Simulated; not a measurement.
# Relative stability

The two ends of one reaction step of C2H4ClF, singlet (PBE0-D4/def2-TZVP).

A:

F1  (-1.409, -0.586, -0.877)
C2  (-0.130, -0.669, -0.378)
H3  (0.564, -0.739, -1.220)
H4  (-0.059, -1.579, 0.228)
C5  (0.185, 0.519, 0.485)
Cl6  (0.292, 2.023, -0.456)
H7  (1.147, 0.371, 0.978)
H8  (-0.588, 0.661, 1.240)
(Å)

B:

F1  (-2.396, -0.192, 0.352)
C2  (0.553, -0.590, -0.436)
H3  (0.480, -0.528, -1.515)
H4  (0.515, -1.568, 0.029)
C5  (0.716, 0.486, 0.321)
Cl6  (0.818, 2.079, -0.304)
H7  (0.803, 0.444, 1.400)
H8  (-1.490, -0.130, 0.151)
(Å)

Basis: def2-TZVPP; cores frozen in the correlated methods. B3LYP uses VWN-RPA correlation.

**Question.** Which structure is lower at CCSD(T), and by how much? (An estimate is asked for; the value comes from the calculation.)

**Answer.** By the calculation: A, by 40.5 kJ/mol (electronic energy, against the other). By their contacts, A is C₂H₄ClF (FCCCl) and B is a complex of C₂H₃Cl (C=CCl) + HF.

All methods give the same order:

```
      method  E(B) − E(A) (kJ/mol)
       SPW92                  61.8
      PBE-D4                  41.7
     BLYP-D4                  29.3
   r2SCAN-D4                  49.4
      B97M-V                  50.3
     PBE0-D4                  53.5
    B3LYP-D4                  40.7
  r2SCAN0-D4                  56.6
    BHLYP-D4                  55.0
CAM-B3LYP-D4                  52.7
     wB97X-V                  61.7
     wB97M-V                  50.0
      B2PLYP                  40.7
    PBE-QIDH                  55.7
  RPA on PBE                  46.1
          HF                  58.9
         MP2                  37.1
        CCSD                  45.3
     CCSD(T)                  40.5
```

No T1 diagnostic of these runs exceeds 0.010.

For scale, one of the runs: CCSD(T)/def2-TZVPP, 191 basis functions, launched by `dft run in.yaml --threads 2 --pin off --events-out ev --progress --plain --max-ram 4352MiB`. Time: 52 s of wall clock on 2 CPU threads of an Arm Neoverse V2; the host was shared. Peak host memory: 2.1 GiB.
